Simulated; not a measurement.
System: GeS (Pnma, No. 62). Method: r²SCAN (plane waves, PAW).

The input as run:

Input:
```yaml
crystal:
  lattice:
    - [3.5888387257, 0.0, 0.0]
    - [0.0, 4.550025655, 0.0]
    - [0.0, 0.0, 10.8324950327]
  atoms:
    - { symbol: Ge, position: [0.25, 0.36391655, 0.3717420833] }
    - { symbol: Ge, position: [0.25, 0.13608345, 0.8717420833] }
    - { symbol: Ge, position: [0.75, 0.63608345, 0.6282579167] }
    - { symbol: Ge, position: [0.75, 0.86391655, 0.1282579167] }
    - { symbol: S, position: [0.25, 0.5129022701, 0.1553846078] }
    - { symbol: S, position: [0.25, -0.0129022701, 0.6553846078] }
    - { symbol: S, position: [0.75, 0.4870977299, 0.8446153922] }
    - { symbol: S, position: [0.75, 1.0129022701, 0.3446153922] }
basis:
  ecutwfc: 560
  ecutrho_ratio: 4
  xc_grid: 3
kpoints:
  mp_grid: { grid: [16, 14, 6] }
hamiltonian:
  xc: r2scan
  dispersion: none
  pseudopotentials: { kind: paw }
scf:
  occupations: { method: fermi_dirac, width: 0.05 }
  convergence: { dr2_threshold: 0.0000000008 }
output:
  forces: true
  stress: true
  eigenvalues: true
```

The run printed, among other lines:

```
Crystal: 8 atoms, lattice volume = 176.887 Å³
Basis set: ecut = 560 eV, 5333 PW (Γ), exchange–correlation on 90×108×270 points (27 copies of the dense FFT grid, shifted against one another)
Bands: 48, of which v1, the nominal top of the filled ones, is band 40 counted from 1 (39 counted from 0)
Symmetry: 8 space group operations
Space group: Pnma (ITA 62), of the structure as read, at distance tolerance 5.6e-5 Å
k-points: 288 of 1344
Functional: x = r2scan, c = r2scan; τ floored in thin density (d = 2e-4 eV/Å³)
SCF iter   1: F=—  HF=-20836.922045 eV  |F-HF|=—  |Δ(HF+E_count)|=         —  Δρ=7.07e-3  dr2=9.36e-2  dr2_τ=2.45e-2
SCF iter   2: F=—  HF=-20836.952206 eV  |F-HF|=—  |Δ(HF+E_count)|=   3.02e-2  Δρ=2.93e-3  dr2=1.42e-2  dr2_τ=7.52e-4
  ...
SCF iter   7: F=—  HF=-20836.951622 eV  |F-HF|=—  |Δ(HF+E_count)|=   5.34e-5  Δρ=3.16e-6  dr2=1.52e-8  dr2_τ=3.60e-10
SCF iter   8: F=-20836.951622 eV  HF=-20836.951622 eV  |F-HF|=4.44e-10  |Δ(HF+E_count)|=   1.72e-8  Δρ=6.38e-7  dr2=6.51e-10  dr2_τ=1.49e-11
SCF 1 converged in 8 iterations: F = -20836.951622 eV  dr2 = 6.51e-10
SCF converged after 8 iterations
Free energy (F): -20836.951622 eV
Internal energy: -20836.951622 eV  (E = F + TS)
E sigma→0 (E₀):  -20836.951622 eV
Fermi energy:    7.303694 eV
--- Forces (eV/Å), atoms counted from 1 ---
  atom   1  Ge     0.00000000    -0.00024177    -0.00010690
  atom   2  Ge    -0.00000000     0.00024177    -0.00010690
  atom   3  Ge    -0.00000000     0.00024177     0.00010690
  atom   4  Ge     0.00000000    -0.00024177     0.00010690
  atom   5  S     -0.00000000     0.00035597    -0.00005981
  atom   6  S      0.00000000    -0.00035597    -0.00005981
  atom   7  S      0.00000000    -0.00035597     0.00005981
  atom   8  S     -0.00000000     0.00035597     0.00005981
--- Stress (GPa, compression-positive) ---
        0.006049      -0.000000       0.000000
       -0.000000       0.001583       0.000000
        0.000000       0.000000       0.000920
  P = ⅓ Tr σ = 0.0029 GPa (0.029 kbar)
```

The PAW data were made under PBE.

Note: the volume lies 8 % above that of the published cell. Note: the cell has widely spaced layers and the level no dispersion term, so their spacing and the moduli can rest on weak binding.

It cost roughly 2.5 core-minutes of CPU time.
